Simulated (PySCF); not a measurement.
# SiH2O2 (SMILES O[Si]O): a chain of runs, part 4 of 4

PySCF 2.14.0.

## 7. The energy at CCSD(T)/aug-pc-1 (run 6)

Input file job.py:

```python
from pyscf import gto, cc

molecule = gto.Mole()
molecule.atom = '''
O       -1.443200      -0.105600      -0.275000
Si      -0.212000      -0.791300       0.567700
O        1.036000       0.187500       0.068600
H       -1.231900       0.648900      -0.836100
H        1.901100      -0.013100       0.433400
'''
molecule.spin = 0
molecule.charge = 0
molecule.max_memory = 1860
molecule.verbose = 4
molecule.symmetry = True
molecule.basis = 'aug-pc-1'
molecule.build()

myscf = molecule.RHF()
myscf.kernel()

mycc = cc.CCSD(myscf, frozen=7)
mycc.kernel()
e_t = mycc.ccsd_t()
energy = mycc.e_tot + e_t
print('E(%s) = %.9f' % ('CCSD(T)', energy))
myscf.analyze()
```

Started as:

```sh
OMP_NUM_THREADS=1 python job.py
```

The program printed:

```text
PySCF version 2.14.0

[INPUT] num. atoms = 5
[INPUT] num. electrons = 32
[INPUT] charge = 0
[INPUT] spin (= nelec alpha-beta = 2S) = 0
[INPUT] symmetry True subgroup None
[INPUT] Mole.unit = angstrom
[INPUT] Symbol           X                Y                Z      unit          X                Y                Z       unit  Magmom
[INPUT]  1 O     -1.443200000000  -0.105600000000  -0.275000000000 AA   -2.727252742972  -0.199555078754  -0.519674684255 Bohr   0.0
[INPUT]  2 Si    -0.212000000000  -0.791300000000   0.567700000000 AA   -0.400621938408  -1.495340282368   1.072797520916 Bohr   0.0
[INPUT]  3 O      1.036000000000   0.187500000000   0.068600000000 AA    1.957756265049   0.354323648356   0.129635212145 Bohr   0.0
[INPUT]  4 H     -1.231900000000   0.648900000000  -0.836100000000 AA   -2.327953612852   1.226243282230  -1.580000012749 Bohr   0.0
[INPUT]  5 H      1.901100000000  -0.013100000000   0.433400000000 AA    3.592558335411  -0.024755412232   0.819007302386 Bohr   0.0

nuclear repulsion = 103.646253676322
point group symmetry = C1
symmetry origin: [0. 0. 0.]
symmetry axis x: [1. 0. 0.]
symmetry axis y: [0. 1. 0.]
symmetry axis z: [0. 0. 1.]
num. orbitals of irrep A = 91
number of shells = 13
number of NR pGTOs = 137
number of NR cGTOs = 91
basis = aug-pc-1
ecp = {}

******** <class 'pyscf.scf.hf.RHF'> ********
method = RHF
initial guess = minao
damping factor = 0
level_shift factor = 0
DIIS = <class 'pyscf.scf.diis.CDIIS'>
diis_start_cycle = 1
diis_space = 8
diis_damp = 0
SCF conv_tol = 1e-09
SCF conv_tol_grad = None
SCF max_cycles = 50
direct_scf = True
direct_scf_tol = 1e-13
Set gradient conv threshold to 3.16228e-05
Initial guess from minao.
init E= -439.882226627155
  HOMO = -0.262980977785231  LUMO = -0.00887314453004562  gap/eV = 6.91463
cycle= 1 E= -439.771439287356  delta_E= 0.111  |g|= 0.603  |ddm|= 2.54
  HOMO = -0.355992088967405  LUMO = 0.0263130150802011  gap/eV = 10.40305
cycle= 2 E= -439.821941917827  delta_E= -0.0505  |g|= 0.385  |ddm|= 0.991
  HOMO = -0.363160826592682  LUMO = 0.0287263379563312  gap/eV = 10.66379
cycle= 3 E= -439.849458639567  delta_E= -0.0275  |g|= 0.0436  |ddm|= 0.311
  HOMO = -0.358378172699835  LUMO = 0.0298118551854731  gap/eV = 10.56319
cycle= 4 E= -439.850210766346  delta_E= -0.000752  |g|= 0.00857  |ddm|= 0.104
  HOMO = -0.358715610903971  LUMO = 0.0295519079531195  gap/eV = 10.56530
cycle= 5 E= -439.850262929899  delta_E= -5.22e-05  |g|= 0.00222  |ddm|= 0.0351
  HOMO = -0.358603209369433  LUMO = 0.0295459076610465  gap/eV = 10.56208
cycle= 6 E= -439.850265977064  delta_E= -3.05e-06  |g|= 0.00119  |ddm|= 0.00864
  HOMO = -0.35858401982395  LUMO = 0.0295362277845079  gap/eV = 10.56129
cycle= 7 E= -439.850266433264  delta_E= -4.56e-07  |g|= 0.000228  |ddm|= 0.00234
  HOMO = -0.358570380033615  LUMO = 0.0295375721510549  gap/eV = 10.56096
cycle= 8 E= -439.850266471021  delta_E= -3.78e-08  |g|= 3.95e-05  |ddm|= 0.000881
  HOMO = -0.358564022765478  LUMO = 0.0295377917528068  gap/eV = 10.56079
cycle= 9 E= -439.850266472118  delta_E= -1.1e-09  |g|= 1.04e-05  |ddm|= 0.000103
  HOMO = -0.358564967682299  LUMO = 0.0295380192483412  gap/eV = 10.56082
cycle= 10 E= -439.850266472195  delta_E= -7.66e-11  |g|= 3.02e-06  |ddm|= 2.74e-05
  HOMO = -0.358564684860443  LUMO = 0.0295379769352495  gap/eV = 10.56081
Extra cycle  E= -439.850266472205  delta_E= -9.55e-12  |g|= 1.37e-06  |ddm|= 6.61e-06
converged SCF energy = -439.850266472205

******** <class 'pyscf.cc.ccsd.CCSD'> ********
CC2 = 0
CCSD nocc = 9, nmo = 84
frozen orbitals 7
max_cycle = 50
direct = 0
conv_tol = 1e-07
conv_tol_normt = 1e-05
diis_space = 6
diis_start_cycle = 0
diis_start_energy_diff = 1e+09
Init t2, MP2 energy = -440.331142123533  E_corr(MP2) -0.480875651328352
Init E_corr(CCSD) = -0.480875651329293
cycle = 1  E_corr(CCSD) = -0.479330832178795  dE = 0.00154481915  norm(t1,t2) = 0.0707484
cycle = 2  E_corr(CCSD) = -0.493462255613092  dE = -0.0141314234  norm(t1,t2) = 0.0234259
cycle = 3  E_corr(CCSD) = -0.493936340205518  dE = -0.000474084592  norm(t1,t2) = 0.0132746
cycle = 4  E_corr(CCSD) = -0.496473086630404  dE = -0.00253674642  norm(t1,t2) = 0.00560655
cycle = 5  E_corr(CCSD) = -0.496468683208846  dE = 4.40342156e-06  norm(t1,t2) = 0.00110925
cycle = 6  E_corr(CCSD) = -0.496367406514485  dE = 0.000101276694  norm(t1,t2) = 0.00047131
cycle = 7  E_corr(CCSD) = -0.496357419785557  dE = 9.98672893e-06  norm(t1,t2) = 0.000133448
cycle = 8  E_corr(CCSD) = -0.496363551788995  dE = -6.13200344e-06  norm(t1,t2) = 5.28467e-05
cycle = 9  E_corr(CCSD) = -0.496364866164037  dE = -1.31437504e-06  norm(t1,t2) = 2.24291e-05
cycle = 10  E_corr(CCSD) = -0.496364747479937  dE = 1.186841e-07  norm(t1,t2) = 6.09774e-06
cycle = 11  E_corr(CCSD) = -0.49636480980753  dE = -6.23275929e-08  norm(t1,t2) = 2.87207e-06
CCSD converged
E(CCSD) = -440.3466312820121  E_corr = -0.4963648098075298
CCSD(T) correction = -0.0141139851843954
E(CCSD(T)) = -440.360745267
**** SCF Summaries ****
Total Energy =                        -439.850266472204567
Nuclear Repulsion Energy =             103.646253676321550
One-electron Energy =                 -815.717399366944619
Two-electron Energy =                  272.220879218418474
Two-electron Coulomb Energy =          309.800828543493992
DFT Exchange-Correlation Energy =      -37.579949325075518
HOMO-LUMO gap [eV] =                    10.560811345512105
**** MO energy ****
MO #1   energy= -68.7862636920261  occ= 2
MO #2   energy= -20.5616840201902  occ= 2
MO #3   energy= -20.5548069665145  occ= 2
MO #4   energy= -6.15569595428629  occ= 2
MO #5   energy= -4.26390679601895  occ= 2
MO #6   energy= -4.26239770534016  occ= 2
MO #7   energy= -4.26189429299586  occ= 2
MO #8   energy= -1.37420988447805  occ= 2
MO #9   energy= -1.34254311883225  occ= 2
MO #10  energy= -0.766000520777893 occ= 2
MO #11  energy= -0.719236916135132 occ= 2
MO #12  energy= -0.598318406721468 occ= 2
MO #13  energy= -0.56044559948661  occ= 2
MO #14  energy= -0.558007060773879 occ= 2
MO #15  energy= -0.513842087064595 occ= 2
MO #16  energy= -0.358564684860443 occ= 2
MO #17  energy= 0.0295379769352495 occ= 0
MO #18  energy= 0.0377363954341972 occ= 0
MO #19  energy= 0.0434087594684995 occ= 0
MO #20  energy= 0.0536211584251562 occ= 0
MO #21  energy= 0.0680391213926801 occ= 0
MO #22  energy= 0.096805481939032  occ= 0
MO #23  energy= 0.119944086816246  occ= 0
MO #24  energy= 0.135117457065203  occ= 0
MO #25  energy= 0.154286417605246  occ= 0
MO #26  energy= 0.160459604512335  occ= 0
MO #27  energy= 0.182943446405336  occ= 0
MO #28  energy= 0.187115892607721  occ= 0
MO #29  energy= 0.187610929349806  occ= 0
MO #30  energy= 0.193115736685258  occ= 0
MO #31  energy= 0.211247052700702  occ= 0
MO #32  energy= 0.230736667072751  occ= 0
MO #33  energy= 0.231927930905071  occ= 0
MO #34  energy= 0.25052640793949   occ= 0
MO #35  energy= 0.280995887570504  occ= 0
MO #36  energy= 0.282758554438257  occ= 0
MO #37  energy= 0.306542285299815  occ= 0
MO #38  energy= 0.323244372710365  occ= 0
MO #39  energy= 0.326828548536873  occ= 0
MO #40  energy= 0.333601740879655  occ= 0
MO #41  energy= 0.349630103386222  occ= 0
MO #42  energy= 0.380211214758936  occ= 0
MO #43  energy= 0.408933170589025  occ= 0
MO #44  energy= 0.436271637277687  occ= 0
MO #45  energy= 0.450135901694399  occ= 0
MO #46  energy= 0.476952256611564  occ= 0
MO #47  energy= 0.542733843749154  occ= 0
MO #48  energy= 0.579688347287197  occ= 0
MO #49  energy= 0.581552872593959  occ= 0
MO #50  energy= 0.605437698563426  occ= 0
MO #51  energy= 0.622098304642278  occ= 0
MO #52  energy= 0.624046763263449  occ= 0
MO #53  energy= 0.657734115199505  occ= 0
MO #54  energy= 0.712157457290948  occ= 0
MO #55  energy= 0.732581375271109  occ= 0
MO #56  energy= 0.747154738748091  occ= 0
MO #57  energy= 0.74770522337231   occ= 0
MO #58  energy= 0.813951980733605  occ= 0
MO #59  energy= 0.948225889370721  occ= 0
MO #60  energy= 1.03468679216687   occ= 0
MO #61  energy= 1.05081085987154   occ= 0
MO #62  energy= 1.06033522426096   occ= 0
MO #63  energy= 1.12192487667336   occ= 0
MO #64  energy= 1.18911810466002   occ= 0
MO #65  energy= 1.26939026618154   occ= 0
MO #66  energy= 1.28942453279685   occ= 0
MO #67  energy= 1.33041577976175   occ= 0
MO #68  energy= 1.35982159775949   occ= 0
MO #69  energy= 1.39755996253733   occ= 0
MO #70  energy= 1.58697891427062   occ= 0
MO #71  energy= 1.70960080166193   occ= 0
MO #72  energy= 1.81306953224766   occ= 0
MO #73  energy= 1.86898308407541   occ= 0
MO #74  energy= 2.26735610006224   occ= 0
MO #75  energy= 2.2792486149882    occ= 0
MO #76  energy= 2.30018697844514   occ= 0
MO #77  energy= 2.31095641794438   occ= 0
MO #78  energy= 2.47036143430603   occ= 0
MO #79  energy= 2.52686973476818   occ= 0
MO #80  energy= 2.7600297664671    occ= 0
MO #81  energy= 2.78628189253325   occ= 0
MO #82  energy= 2.79424876312678   occ= 0
MO #83  energy= 2.81477744780021   occ= 0
MO #84  energy= 2.95230792026203   occ= 0
MO #85  energy= 3.05918991714539   occ= 0
MO #86  energy= 3.06838947668218   occ= 0
MO #87  energy= 3.06945455013569   occ= 0
MO #88  energy= 3.23747957843894   occ= 0
MO #89  energy= 3.36318759201286   occ= 0
MO #90  energy= 4.02924462928968   occ= 0
MO #91  energy= 4.03746081725699   occ= 0
 ** Mulliken pop on meta-lowdin orthogonal AOs  **
 ** Mulliken pop  **
pop of  0 O 1s            1.99999
pop of  0 O 2s            1.63953
pop of  0 O 3s            0.00180
pop of  0 O 4s            0.00433
pop of  0 O 2px           1.81993
pop of  0 O 2py           1.59581
pop of  0 O 2pz           1.67505
pop of  0 O 3px           0.00499
pop of  0 O 3py           0.00459
pop of  0 O 3pz           0.00521
pop of  0 O 4px           0.00433
pop of  0 O 4py           0.00309
pop of  0 O 4pz           0.00406
pop of  0 O 3dxy          0.00335
pop of  0 O 3dyz          0.00127
pop of  0 O 3dz^2         0.00107
pop of  0 O 3dxz          0.00371
pop of  0 O 3dx2-y2       0.00279
pop of  0 O 4dxy          0.00059
pop of  0 O 4dyz          0.00133
pop of  0 O 4dz^2         0.00043
pop of  0 O 4dxz          0.00074
pop of  0 O 4dx2-y2       0.00130
pop of  1 Si 1s           2.00000
pop of  1 Si 2s           1.99993
pop of  1 Si 3s           1.55232
pop of  1 Si 4s           0.01467
pop of  1 Si 5s           0.00183
pop of  1 Si 2px          1.99999
pop of  1 Si 2py          1.99999
pop of  1 Si 2pz          1.99999
pop of  1 Si 3px          0.33870
pop of  1 Si 3py          0.62332
pop of  1 Si 3pz          0.49320
pop of  1 Si 4px          0.00940
pop of  1 Si 4py          0.00373
pop of  1 Si 4pz          0.00355
pop of  1 Si 5px          0.00142
pop of  1 Si 5py          0.00044
pop of  1 Si 5pz          0.00033
pop of  1 Si 3dxy         0.01509
pop of  1 Si 3dyz         0.00639
pop of  1 Si 3dz^2        0.00889
pop of  1 Si 3dxz         0.01321
pop of  1 Si 3dx2-y2      0.00888
pop of  1 Si 4dxy         0.00221
pop of  1 Si 4dyz         0.00081
pop of  1 Si 4dz^2        0.00084
pop of  1 Si 4dxz         0.00148
pop of  1 Si 4dx2-y2      0.00171
pop of  2 O 1s            1.99999
pop of  2 O 2s            1.65033
pop of  2 O 3s            0.00338
pop of  2 O 4s            0.00430
pop of  2 O 2px           1.44828
pop of  2 O 2py           1.82934
pop of  2 O 2pz           1.81900
pop of  2 O 3px           0.00252
pop of  2 O 3py           0.00606
pop of  2 O 3pz           0.00635
pop of  2 O 4px           0.00154
pop of  2 O 4py           0.00557
pop of  2 O 4pz           0.00531
pop of  2 O 3dxy          0.00248
pop of  2 O 3dyz          0.00331
pop of  2 O 3dz^2         0.00256
pop of  2 O 3dxz          0.00182
pop of  2 O 3dx2-y2       0.00170
pop of  2 O 4dxy          0.00035
pop of  2 O 4dyz          0.00144
pop of  2 O 4dz^2         0.00133
pop of  2 O 4dxz          0.00042
pop of  2 O 4dx2-y2       0.00161
pop of  3 H 1s            0.64071
pop of  3 H 2s            0.01047
pop of  3 H 3s            0.00532
pop of  3 H 2px           0.00133
pop of  3 H 2py           0.00250
pop of  3 H 2pz           0.00228
pop of  3 H 3px           0.00138
pop of  3 H 3py           0.00027
pop of  3 H 3pz           0.00017
pop of  4 H 1s            0.63095
pop of  4 H 2s            0.01058
pop of  4 H 3s            0.00497
pop of  4 H 2px           0.00294
pop of  4 H 2py           0.00172
pop of  4 H 2pz           0.00200
pop of  4 H 3px           0.00063
pop of  4 H 3py           0.00065
pop of  4 H 3pz           0.00052
 ** Mulliken atomic charges  **
charge of    0O =     -0.77930
charge of    1Si =      0.89769
charge of    2O =     -0.79900
charge of    3H =      0.33557
charge of    4H =      0.34504
Dipole moment(X, Y, Z, Debye):  1.73328,  0.60762, -0.08636
```

It took 33 s on 1 thread of Intel Xeon at 2.50GHz (Skylake/Cascade Lake), shared host; peak memory 0.47 GiB.

## 8. Outcome

What follows sums up all 4 parts.

```
                                                            quantity                   value
                            run 1, HF/DZVP2: total energy at the end           -439.75316 Eh
                                      run 1, HF/DZVP2: dipole moment                  2.24 D
                                        run 1, HF/DZVP2: HOMO energy                -9.67 eV
                                        run 1, HF/DZVP2: LUMO energy                 1.83 eV
                                      run 1, HF/DZVP2: HOMO–LUMO gap                11.50 eV
                         run 2, HF/DZVP2: lowest harmonic wavenumber  1974i cm⁻¹ (imaginary)
                        run 2, HF/DZVP2: highest harmonic wavenumber               4185 cm⁻¹
                         run 3, HF/DZVP2: energy at the saddle point           -439.75316 Eh
                                       run 4, HF/DZVP2: total energy           -439.89134 Eh
                                      run 4, HF/DZVP2: dipole moment                  1.95 D
                                        run 4, HF/DZVP2: HOMO energy                -9.77 eV
                                        run 4, HF/DZVP2: LUMO energy                 1.76 eV
                                      run 4, HF/DZVP2: HOMO–LUMO gap                11.53 eV
                               run 5, CCSD(T)/aug-pc-1: total energy           -440.25042 Eh
       run 5, CCSD(T)/aug-pc-1: dipole moment (Hartree–Fock density)                  2.32 D
        run 5, CCSD(T)/aug-pc-1: HOMO energy (Hartree–Fock orbitals)                -9.67 eV
        run 5, CCSD(T)/aug-pc-1: LUMO energy (Hartree–Fock orbitals)                 0.71 eV
      run 5, CCSD(T)/aug-pc-1: HOMO–LUMO gap (Hartree–Fock orbitals)                10.38 eV
run 5, CCSD(T)/aug-pc-1: correlation energy (7 core orbitals frozen)              -537.2 mEh
                             run 5, CCSD(T)/aug-pc-1: (T) correction              -19.97 mEh
                              run 5, CCSD(T)/aug-pc-1: T1 diagnostic                   0.023
                               run 6, CCSD(T)/aug-pc-1: total energy           -440.36075 Eh
       run 6, CCSD(T)/aug-pc-1: dipole moment (Hartree–Fock density)                  1.84 D
        run 6, CCSD(T)/aug-pc-1: HOMO energy (Hartree–Fock orbitals)                -9.76 eV
        run 6, CCSD(T)/aug-pc-1: LUMO energy (Hartree–Fock orbitals)                 0.80 eV
      run 6, CCSD(T)/aug-pc-1: HOMO–LUMO gap (Hartree–Fock orbitals)                10.56 eV
```

1 mode is imaginary (lowest 1974i cm⁻¹): a first-order saddle point. Mulliken charges (run 2, HF/DZVP2) run from -0.71 on O3 to +0.81 on Si2; they depend strongly on the basis. The T1 diagnostic (run 5, CCSD(T)/aug-pc-1) of 0.023 is above the customary mark for such species, so a single reference may not serve. Mulliken charges (run 5, CCSD(T)/aug-pc-1) of the mean-field density run from -0.93 on O1 to +1.35 on Si2; in a basis this large or diffuse they mean little. The triples (run 5, CCSD(T)/aug-pc-1) make up 3.7 % of the correlation energy. The triples (run 6, CCSD(T)/aug-pc-1) make up 2.8 % of the correlation energy.
